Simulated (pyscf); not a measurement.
PySCF, gas phase, ωB97X-D3(BJ)/def2-SVP geometries.

Q: For `[OH][NbH]([F])([F])[F]` + `[FH]` → `[OH][Nb]([F])([F])([F])[F]` + `[H][H]`, a four-centre exchange (singlet surface; H–Nb, F–H broken, F–Nb, H–H formed), PBE/def2-TZVP gives ΔE‡ = -3.4 kcal/mol and ΔE = -33.8 kcal/mol (zero: the separated reactants). In which direction and how far do r²SCAN/def2-TZVP, B3LYP-D3(BJ)/def2-TZVP, ωB97M-D3(BJ)/def2-TZVP move these?

A: r²SCAN: ΔE‡ = -4.9 kcal/mol, ΔE = -36.4 kcal/mol; B3LYP-D3(BJ): ΔE‡ = 0.5 kcal/mol, ΔE = -33.1 kcal/mol; ωB97M-D3(BJ): ΔE‡ = 2.0 kcal/mol, ΔE = -31.3 kcal/mol. PBE's barrier lies among them. Its reaction energy lies among theirs. On the reactant side the descent ends in an adduct with a F–Nb contact, 5.0 kcal/mol under the separated species and 5.5 kcal/mol under the saddle at ωB97X-D3(BJ)/def2-TZVP. At PBE, r²SCAN the saddle lies under the separated reactants, which points to a path from their complex (located at ωB97X-D3(BJ) alone). What is counted as formed (F–Nb) is already present as a longer contact in the reactant adduct; forming that adduct is a step of its own. At the saddle there is also a short H–Nb contact that neither side keeps. This is the saddle that the search found; another between the same sides may lie lower. Elements past Kr carry the def2 core potentials, without spin-orbit coupling.
